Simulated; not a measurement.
**Smallest direct gap on the k points sampled of 1T (CdI2-type) SnSe2 at several levels of theory**

No measured value is used here.

| level (code) | value (eV) |
|---|---|
| LDA+SOC | 0.83 |
| BLYP | 1.03 |
| r²SCAN+SOC | 1.47 |
| HSE06+SOC | 1.80 |
| G0W0@PBEsol | 1.66 ± 0.009 (at Γ) |

Computed values are for a static lattice. Levels without +SOC have no spin–orbit coupling; where heavier elements are present it shifts gaps, mostly down, and can invert bands.  A ± on a computed value is a rough bar: the spread of its extrapolation, a floor set from checks against published values, or a statistical error. G0W0@PBEsol: filled d or f shells below the valence bands can shift G0W0 gaps through exchange with them, which wasn't tested here. Before extrapolation to the complete basis, the smallest G0W0 direct gap on the 9×9×4 mesh lies away from Γ; that gap extrapolates to 1.70 eV. Values are at the measured cell (atoms relaxed with PBEsol). Cutoffs and k meshes differ between the levels. The program's density-functional and Hartree–Fock values are scalar-relativistic unless marked +SOC, with PAW data made under PBE.

The program is a code for electronic structure.
